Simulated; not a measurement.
Program: an electronic-structure code.

Input:

```yaml
crystal:
  periodic: [false, false, false]
  atoms:
    - { symbol: C, position_ang: [-1.481973, -0.673241, -0.910212] }
    - { symbol: C, position_ang: [-0.657959, -0.36497, 0.114871] }
    - { symbol: C, position_ang: [0.657261, 0.342216, -0.066539] }
    - { symbol: C, position_ang: [1.493232, 0.65185, 0.970198] }
    - { symbol: F, position_ang: [0.974872, 0.665161, -1.366751] }
    - { symbol: H, position_ang: [-2.44099, -1.191793, -0.754259] }
    - { symbol: H, position_ang: [-1.215986, -0.411699, -1.948141] }
    - { symbol: H, position_ang: [-0.916928, -0.623648, 1.157423] }
    - { symbol: H, position_ang: [2.448973, 1.169529, 0.805656] }
    - { symbol: H, position_ang: [1.222496, 0.385495, 2.000654] }
basis:
  gaussian: { orbitals: STO-3G }
hamiltonian:
  xc: pbe
  dispersion: d4
md:
  timestep: 0.5
  n_steps: 25
  ensemble: nve
  temperature: 400.0
  initial_velocities: maxwell_boltzmann
  seed: 512622
  friction: 0.01
scf:
  lower_state_search: "off"
```

Launched with:

```bash
$ dft run input.yaml --threads 1 --pin off --max-ram 2048MiB --backend cpu --events-out ev --progress --plain --runs-dir out
```

**Question.** What happens when this is run?

**Answer.** The program refused the input.

```
Error: invalid value for `md.friction`: only applies to ensemble: nvt_langevin or npt_langevin — drop it or switch ensemble
```

Cost: the PBE-D4/STO-3G dynamics run behind this (10 atoms in its input) lasted 0.02 s of wall time on one thread of Intel Xeon 6975P-C (Granite Rapids). The host was shared with other jobs. The program was a development build.
